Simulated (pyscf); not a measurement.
`[CH3][N]([CH3])[Ti]([NH2])([NH2])[NH2]` + `[NH3]` → `[NH2][Ti]([NH2])([NH2])[NH2]` + `[CH3][NH][CH3]`, a four-centre exchange (singlet surface; N–Ti, H–N broken, N–Ti, H–N formed). Optimised with ωB97X-D3(BJ)/def2-SVP in PySCF. Energies in kJ/mol from the separated reactants.

Small-basis levels: PySCF, no dispersion term, spherical d functions. 

**Question.** Quick SVWN5/6-31G*+LANL2DZ single points give ΔE‡ = -27.6 kJ/mol and ΔE = +12.6 kJ/mol. What does ωB97M-D3(BJ)/def2-TZVP give, and how far is the quick result from it?

**Answer.** ωB97M-D3(BJ)/def2-TZVP gives ΔE‡ = 37.8 kJ/mol and ΔE = +8.6 kJ/mol. SVWN5/6-31G*+LANL2DZ lies 65.4 kJ/mol under it in the barrier and 4.0 kJ/mol over it in the reaction energy, so on this step it does not hold to within 12.6 kJ/mol. At SVWN5/6-31G*+LANL2DZ this geometry lies under both the separated reactants and the separated products, so its ΔE‡ may be no barrier of that level. ωB97M-D3(BJ)/def2-TZVP has limits of its own. On the reactant side the descent ends in an adduct with a N–Ti contact (not fully relaxed), 46.3 kJ/mol under the separated species and 79.1 kJ/mol under the saddle at ωB97X-D3(BJ)/def2-TZVP. On the product side the descent ends in an adduct with a N–Ti contact, 31.4 kJ/mol under the separated species and 49.0 kJ/mol under the saddle at ωB97X-D3(BJ)/def2-TZVP. What is counted as formed (N–Ti) is already present as a longer contact in the reactant adduct; forming that adduct is a step of its own. What is counted as broken (N–Ti) persists as a longer contact in the product adduct; parting that adduct is a step of its own. H₃C–NH–CH₃ lies 32.8 kJ/mol over its isomer H₃C–CH₂–NH₂ (electronic energy, ωB97M-D3(BJ)). One saddle was located; it need not be the lowest between these sides.
